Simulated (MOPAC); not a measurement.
MOPAC input (PM6):

```
PM6 FORCE THERMO(298,298) PRECISE LET GEO-OK AUX(PRECISION=9) THREADS=1
O3

O    -0.00901978 1    1.05526581 1   -0.16941728 1
O     0.00722018 1    0.00085827 1    0.33362042 1
O     0.00179960 1   -1.05612408 1   -0.16420314 1
```

From the last part of the output:

```
     O    3   3.600167   5.768320   8.663867

          HEAT OF FORMATION =      43.483232 KCALS/MOLE

          ZERO POINT ENERGY       4.423 KCAL/MOL

           NORMAL COORDINATE ANALYSIS (Total motion = 1 Angstrom)

   Root No.       1         2         3

                 1 A1      2 A1      1 B2

                 665.5    1203.1    1225.6

           1   -0.0884    0.3813   -0.2627
           2   -0.2753    0.0536    0.0000
           3    0.0000   -0.0000   -0.0000
           4   -0.1807   -0.0985    0.4289
           5    0.3811    0.2077    0.2034
           6   -0.0000   -0.0000   -0.0000
           7    0.2691   -0.2829   -0.1662
           8   -0.1058   -0.2613   -0.2034
           9    0.0000    0.0000    0.0000

           MASS-WEIGHTED COORDINATE ANALYSIS (NORMAL COORDINATES)

   Root No.       1         2         3

                 1 A1      2 A1      1 B2

                 665.5    1203.1    1225.6

           1   -0.1505    0.6451   -0.4358
           2   -0.4686    0.0907    0.0000
           3    0.0000   -0.0000   -0.0000
           4   -0.3076   -0.1666    0.7116
           5    0.6487    0.3514    0.3374
           6   -0.0000   -0.0000   -0.0000
           7    0.4581   -0.4785   -0.2758
           8   -0.1801   -0.4421   -0.3374
           9    0.0000    0.0000    0.0000

          DESCRIPTION OF VIBRATIONS

 VIBRATION          1    1A1         ATOM PAIR     ENERGY CONTRIBUTION    RADIAL
 FREQUENCY           665.52         O 2 -- O 3         +36.4% ( 80.8%)      1.9%
 TRANSITION DIPOLE   1.9752         O 1 -- O 2         +36.4% ( 80.8%)      1.9%
 TRAVEL (Ang.)       0.1286         O 1 -- O 3         +27.3% ( 70.0%)    100.0%
 REDUCED MASS        6.1292
 EFFECTIVE MASS     15.9994
 FORCE CONSTANT      1.5995

 VIBRATION          2    2A1         ATOM PAIR     ENERGY CONTRIBUTION    RADIAL
 FREQUENCY          1203.12         O 1 -- O 3         +47.0% ( 86.3%)    100.0%
 TRANSITION DIPOLE   0.4672         O 2 -- O 3         +26.5% ( 64.8%)     90.7%
 TRAVEL (Ang.)       0.0956         O 1 -- O 2         +26.5% ( 64.8%)     90.7%
 REDUCED MASS        6.1292
 EFFECTIVE MASS     15.9994
 FORCE CONSTANT      5.2273

 VIBRATION          3    1B2         ATOM PAIR     ENERGY CONTRIBUTION    RADIAL
 FREQUENCY          1225.62         O 2 -- O 3         +45.5% ( 85.7%)     92.0%
 TRANSITION DIPOLE   9.9813         O 1 -- O 2         +45.5% ( 85.7%)     92.0%
 TRAVEL (Ang.)       0.0868         O 1 -- O 3          +8.9% ( 38.0%)      0.0%
 REDUCED MASS        7.3080
 EFFECTIVE MASS     15.9994
 FORCE CONSTANT      6.4678

      SYMMETRY NUMBER FOR POINT-GROUP C2v =  2

          SYSTEM IS A GROUND STATE

 O3

          MOLECULE IS NOT LINEAR

          THERE ARE  3 GENUINE VIBRATIONS IN THIS SYSTEM
          THIS THERMODYNAMICS CALCULATION IS LIMITED TO
          MOLECULES WHICH HAVE NO INTERNAL ROTATIONS

                    CALCULATED THERMODYNAMIC PROPERTIES
                                          *
   TEMP. (K)   PARTITION FUNCTION   H.O.F.    ENTHALPY  HEAT CAPACITY ENTROPY
                                   KCAL/MOL   CAL/MOLE    CAL/K/MOL  CAL/K/MOL

 298.00  VIB.     0.1048D+01                    99.5674     1.2868     0.4270
         ROT.     0.2307D+04                   888.2803     2.9808    18.3692
         INT.     0.2417D+04                   987.8477     4.2676    18.7962
         TRA.     0.3215D+27                  1480.4672     4.9680    37.5278
         TOT.                       43.483    2468.3149     9.2356    56.3240

   *: NOTE: HEATS OF FORMATION ARE RELATIVE TO THE
            ELEMENTS IN THEIR STANDARD STATE AT 298K
              (=  Standard Enthalpy of Formation).

            Hvib:  Zero-point energy is not included.
                   frequencies of less than zero cm-1 are not included.
            Hrot = (3/2)RT
            Htra = (3/2)RT + pV = (5/2)RT

            Heat capacity is Cp, not Cv

          For more information, see: HTTP://OpenMOPAC.net/Manual/thermochemistry.html

           FORCE CONSTANT IN CARTESIAN COORDINATES (Millidynes/A)

    ATOM   CHEMICAL       X               Y               Z
   NUMBER   SYMBOL  FORCE CONSTANT  FORCE CONSTANT  FORCE CONSTANT

      1       O        8.462515        1.027707        0.001448
      2       O        7.944134        5.053557        0.000735
      3       O        5.077221        4.413000        0.001448

 **********************
 *                    *
 * JOB ENDED NORMALLY *
 *                    *
 **********************

 == MOPAC DONE ==
```
